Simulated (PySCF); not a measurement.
A geometry optimisation, step by step.

C₄H₃F.
Bonds: F1–C2, C2–C3 (double), C3–C4, C4–C5 (double), C3–C5. Hydrogens: H6 on C2; H7 on C4; H8 on C5.

Computed by this run: PySCF, PBE0-D3(BJ)/def2-SVP geometry optimisation, gas phase; density fitting, grid level 1; the optimiser is geomeTRIC in internal coordinates, started from a GFN2-xTB structure with every atom displaced at random (about 0.01 Å). The frame can shift and turn from step to step; on so coarse a grid that alone can change the energy by a few meV, and forces under 0.02 eV/Å are noise.

Step 0: E = -6897.0839 eV, largest atomic force 3.217 eV/Å
```
atom  x, y, z in Å  |  force x, y, z in eV/Å
F1      2.304    0.269    0.731   -0.905  -0.281  -0.147
C2      1.135   -0.457    0.722    1.066   0.885  -0.144
C3      0.061   -0.065    0.059    0.592  -0.119   0.252
C4     -0.620    0.863   -0.786   -1.224  -2.030   0.773
C5     -1.292   -0.230   -0.391    2.262   2.247  -0.433
H6      1.240   -1.347    1.305   -0.148  -0.722   0.384
H7     -0.628    1.771   -1.326    0.056   1.065  -0.641
H8     -2.145   -0.823   -0.366   -1.699  -1.045  -0.043
```

Step 1: E = -6897.0651 eV, largest atomic force 1.122 eV/Å
```
atom  x, y, z in Å  |  force x, y, z in eV/Å
F1      1.737    0.870    1.323    1.012   0.440   0.203
C2      1.157   -0.238    0.858   -1.073  -0.065   0.212
C3      0.141   -0.088    0.020   -0.163  -0.379  -0.173
C4     -0.698    0.725   -0.828    0.446   0.496  -0.219
C5     -1.012   -0.545   -0.710   -0.629  -0.333   0.097
H6      1.366   -1.149    1.424    0.172   0.022  -0.130
H7     -0.848    1.713   -1.270   -0.176  -0.207   0.181
H8     -1.783   -1.309   -0.862    0.410   0.026  -0.171
```

Step 2: E = -6897.1118 eV, largest atomic force 0.957 eV/Å
```
atom  x, y, z in Å  |  force x, y, z in eV/Å
F1      1.833    0.833    1.375    0.161   0.189  -0.432
C2      1.145   -0.202    0.862   -0.619  -0.435   0.586
C3      0.128   -0.072    0.018    0.308   0.337   0.112
C4     -0.717    0.726   -0.837    0.317   0.125  -0.247
C5     -1.015   -0.551   -0.715   -0.441   0.024   0.168
H6      1.333   -1.133    1.403    0.140  -0.077  -0.137
H7     -0.881    1.706   -1.286   -0.174  -0.104   0.124
H8     -1.768   -1.327   -0.865    0.308  -0.058  -0.173
```

Step 3: E = -6897.1789 eV, largest atomic force 0.489 eV/Å
```
atom  x, y, z in Å  |  force x, y, z in eV/Å
F1      1.852    0.843    1.281    0.168  -0.025  -0.004
C2      1.108   -0.215    0.907   -0.310   0.035   0.083
C3      0.111   -0.070    0.047    0.051  -0.026   0.031
C4     -0.715    0.734   -0.824    0.333  -0.080  -0.198
C5     -1.012   -0.546   -0.720   -0.385   0.134   0.271
H6      1.335   -1.141    1.441    0.095   0.051  -0.082
H7     -0.883    1.711   -1.269   -0.131  -0.007   0.060
H8     -1.738   -1.336   -0.907    0.179  -0.084  -0.161
```

Step 4: E = -6897.1961 eV, largest atomic force 0.388 eV/Å
```
atom  x, y, z in Å  |  force x, y, z in eV/Å
F1      1.871    0.842    1.255    0.101  -0.016   0.095
C2      1.089   -0.206    0.930   -0.044   0.112  -0.048
C3      0.097   -0.061    0.066   -0.089  -0.083  -0.061
C4     -0.718    0.734   -0.822    0.246  -0.063  -0.161
C5     -1.017   -0.543   -0.711   -0.262   0.087   0.273
H6      1.343   -1.135    1.442    0.032   0.008  -0.015
H7     -0.895    1.703   -1.281   -0.083   0.024   0.043
H8     -1.712   -1.353   -0.924    0.100  -0.068  -0.126
```

Step 5: E = -6897.2053 eV, largest atomic force 0.230 eV/Å
```
atom  x, y, z in Å  |  force x, y, z in eV/Å
F1      1.893    0.839    1.258   -0.046  -0.016   0.010
C2      1.084   -0.191    0.936    0.096   0.040   0.002
C3      0.088   -0.049    0.076   -0.035   0.004  -0.052
C4     -0.724    0.732   -0.826    0.092  -0.070  -0.118
C5     -1.026   -0.543   -0.695   -0.089   0.075   0.199
H6      1.345   -1.124    1.436   -0.011  -0.023   0.006
H7     -0.913    1.691   -1.299   -0.037   0.032   0.031
H8     -1.687   -1.374   -0.929    0.029  -0.042  -0.077
```

Step 6: E = -6897.2076 eV, largest atomic force 0.111 eV/Å
```
atom  x, y, z in Å  |  force x, y, z in eV/Å
F1      1.898    0.844    1.258   -0.056   0.000  -0.015
C2      1.085   -0.183    0.936    0.073  -0.017  -0.003
C3      0.086   -0.044    0.080    0.021   0.024  -0.015
C4     -0.727    0.728   -0.829    0.012  -0.023  -0.078
C5     -1.032   -0.545   -0.683   -0.026   0.018   0.106
H6      1.349   -1.119    1.431   -0.023  -0.006   0.013
H7     -0.924    1.683   -1.309   -0.011   0.011   0.029
H8     -1.676   -1.386   -0.927    0.011  -0.007  -0.036
```

Step 7: E = -6897.2084 eV, largest atomic force 0.040 eV/Å
```
atom  x, y, z in Å  |  force x, y, z in eV/Å
F1      1.898    0.853    1.253   -0.032   0.009  -0.014
C2      1.089   -0.177    0.933    0.027  -0.030  -0.004
C3      0.087   -0.042    0.079    0.033   0.023   0.000
C4     -0.730    0.723   -0.832   -0.015  -0.009  -0.035
C5     -1.034   -0.548   -0.675    0.001  -0.004   0.035
H6      1.351   -1.112    1.433   -0.012   0.004   0.010
H7     -0.933    1.678   -1.312   -0.001   0.002   0.017
H8     -1.670   -1.394   -0.924    0.001   0.005  -0.009
```

Step 8: E = -6897.2087 eV, largest atomic force under 0.02 eV/Å
```
atom  x, y, z in Å  |  force x, y, z in eV/Å
F1      1.895    0.864    1.245   -0.001   0.009  -0.004
C2      1.094   -0.172    0.930   -0.013  -0.014  -0.003
C3      0.089   -0.043    0.078    0.019   0.005   0.002
C4     -0.733    0.718   -0.834   -0.014   0.000   0.002
C5     -1.034   -0.554   -0.669    0.009  -0.011  -0.010
H6      1.356   -1.103    1.436    0.002   0.007   0.003
H7     -0.941    1.672   -1.311    0.001  -0.002   0.003
H8     -1.667   -1.402   -0.919   -0.004   0.004   0.008
```

Question: Summarise the path.

Answer: The energy falls by 0.1248 eV from step 0 to step 8; nine tenths of that is first reached at step 5. It rises by more than 0.2 meV at step 1. The largest force goes from 3.217 to under 0.02 eV/Å. Among the bonds C5–H8 changes most, from 1.040 to 1.088 Å; the atoms move by 0.026 Å rms after alignment.

Question: Follow the three bonds and two angles with the largest change from start to end.

Answer: 
```
step  E above end (eV)  largest force (eV/Å)  C5–H8 (Å)  C4–H7 (Å)  F1–C2 (Å)  F1–C2–H6 (°)  C4–C5–H8 (°)
   0            0.1248                 3.217      1.040      1.056      1.376         110.7         151.9
   1            0.1435                 1.122      1.096      1.093      1.334         115.4         146.0
   2            0.0969                 0.957      1.092      1.090      1.344         112.3         146.4
   3            0.0298                 0.489      1.089      1.087      1.347         114.6         147.3
   4            0.0126                 0.388      1.087      1.086      1.347         114.4         148.3
   5            0.0033                 0.230      1.087      1.086      1.349         113.6         149.1
   6            0.0011                 0.111      1.087      1.087      1.348         113.6         149.3
   7            0.0003                 0.040      1.088      1.087      1.348         113.7         149.2
   8            0.0000            under 0.02      1.088      1.087      1.347         113.9         149.0
```

What follows is the cost of the whole optimisation. The run took 19 s of wall time on one thread, Arm Neoverse V1 (aarch64), shared host with 64 logical CPUs at a one-minute load of 36, and the process peaked at 0.35 GiB of memory.
